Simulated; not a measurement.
Gas-phase enthalpy of formation at 298 K, by the atomisation route, of CC/C=C\CC (SMILES; C6H12). Structures are relaxed separately at B3LYP-D3(BJ)/def2-TZVP, one conformer each, not searched for the lowest. Correlated levels leave the core frozen unless marked. UHF or UKS for open shells. No spin-orbit coupling. No relativistic terms. CBS marks a two-point X^-3 extrapolation of the correlation energy; Hartree-Fock from the larger set. Thermal terms are rigid-rotor harmonic-oscillator values from B3LYP-D3(BJ) frequencies at 298.15 K and 1 atm. 1 Eh = 627.5095 kcal/mol.

| species | count | E, CCSD(T)/CBS(cc-pVTZ,cc-pVQZ) (Eh) | E, PBE/def2-TZVPD (Eh) | measured ΔHf at 0 K (kcal/mol) | H(298) - H(0) of the element (kcal/mol) |
|---|---|---|---|---|---|
| CC/C=C\CC | 1 | -235.51164 | -235.58951 | - | - |
| C atom | 6 | -37.78949 | -37.79605 | 169.98 | 0.25 |
| H atom | 12 | -0.49995 | -0.49962 | 51.63 | 1.01 |

Molecule: zero-point energy 103.65, H(298) - H(0) 5.59 kcal/mol. The route leaves out scalar relativity and anharmonic zero-point terms, the atoms' spin-orbit terms, and in the frozen-core level the core correlation. Atomic data: G2/97 table in ASE.

Measured: -11.4 kcal/mol (CRC Handbook, as tabulated in the package chemicals). This is an older compilation, not checked against later work.

Q: Work out De, D0 and ΔHf at 0 and 298 K at both levels, and their errors against the measured value.

A: 
The atoms' values sum to 1639.44 (0 K) and 13.62 (thermal), in kcal/mol.
- CCSD(T)/CBS(cc-pVTZ,cc-pVQZ): De = 1741.53; D0 = 1741.53 - 103.65 = 1637.88; ΔHf(0 K) = 1639.44 - 1637.88 = 1.56; ΔHf(298 K) = 1.56 + 5.59 - 13.62 = -6.47; error +4.9.
- PBE/def2-TZVPD: De = 1768.18; D0 = 1768.18 - 103.65 = 1664.53; ΔHf(0 K) = 1639.44 - 1664.53 = -25.09; ΔHf(298 K) = -25.09 + 5.59 - 13.62 = -33.12; error -21.7.
